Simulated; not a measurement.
in.yaml

```yaml
crystal:
  periodic: [false, false, false]
  atoms:
    - {symbol: B, position_ang: [0.000000, 0.000000, 0.000000]}
    - {symbol: B, position_ang: [0.000000, 0.000000, 5.557000]}
basis:
  gaussian: {orbitals: STO-3G}
total_charge: 1
magnetization: {spin_polarized: false, initial_magnetization: 3}
hamiltonian: {pseudopotentials: {relativity: none}}
correlation: {method: ccsd, electrons: outside_noble_gas}
scf: {omitted_lower_state_checks: [cluster_reference]}
```

```sh
$ dft run in.yaml --threads 1 --pin off --events-out ev --progress --plain --max-ram 2393MiB
```

The program prints:

```
these checks for a lower state are left out or cut short: cluster_reference
116 factors; integrals over basis functions are off by at most 1.4e-6 eV
mean field evaluation 1: about -1305.6980 eV, gradient 4.9e-1 eV
mean field evaluation 2: about -1305.6980 eV, gradient 4.9e-1 eV
mean field evaluation 4: about -1305.7020 eV, gradient 3.4e-4 eV
mean field evaluation 8: about -1305.6982 eV, gradient 4.1e-3 eV
mean field evaluation 16: about -1305.6528 eV, gradient 6.6e-3 eV
mean field evaluation 32: about -1305.7026 eV, gradient 3.8e-1 eV
mean field evaluation 64: about -1306.7732 eV, gradient 2.5e-2 eV
mean field -1306.81451376 eV, -48.0245475902 hartree, gradient 2.1e-6 eV, S^2 3.750000; 20 other end points of the search recorded, 0 dependent functions left out
2 core orbitals not correlated: weight in the atoms' cores, before any rotation towards them, 1.000 or more for the frozen orbitals, at most 0.000 for the correlated occupied ones
reference -1306.81451376 eV, -48.0245475902 hartree; 4, 1 occupied and 4, 7 virtual orbitals, 116 factors
second order -0.80016874 eV of doubles, -0.00000000 eV of singles
cycle   1  -1.23385476 eV  change   -4.3e-1 eV  update   8.2e-2
cycle   2  -1.67993837 eV  change   -4.5e-1 eV  update   4.1e-2
cycle   3  -1.65640671 eV  change    2.4e-2 eV  update   2.1e-3
cycle   4  -1.64261324 eV  change    1.4e-2 eV  update   6.7e-4
cycle   5  -1.66815717 eV  change   -2.6e-2 eV  update   1.6e-3
cycle   6  -1.66195809 eV  change    6.2e-3 eV  update   9.2e-4
cycle   7  -1.65888522 eV  change    3.1e-3 eV  update   3.0e-4
cycle   8  -1.65877318 eV  change    1.1e-4 eV  update   8.9e-6
cycle   9  -1.65905044 eV  change   -2.8e-4 eV  update   2.0e-5
cycle  10  -1.65896772 eV  change    8.3e-5 eV  update   7.7e-6
cycle  11  -1.65897386 eV  change   -6.1e-6 eV  update   6.0e-7
cycle  12  -1.65897344 eV  change    4.3e-7 eV  update   7.2e-8
Total energy: -1308.47348720 eV, -48.0855137395 hartree
Checks for a lower state left out: cluster_reference
```

Ran on 1 thread of Arm Neoverse V1, shared host: 0.21 s wall, 0.18 GiB peak host memory.
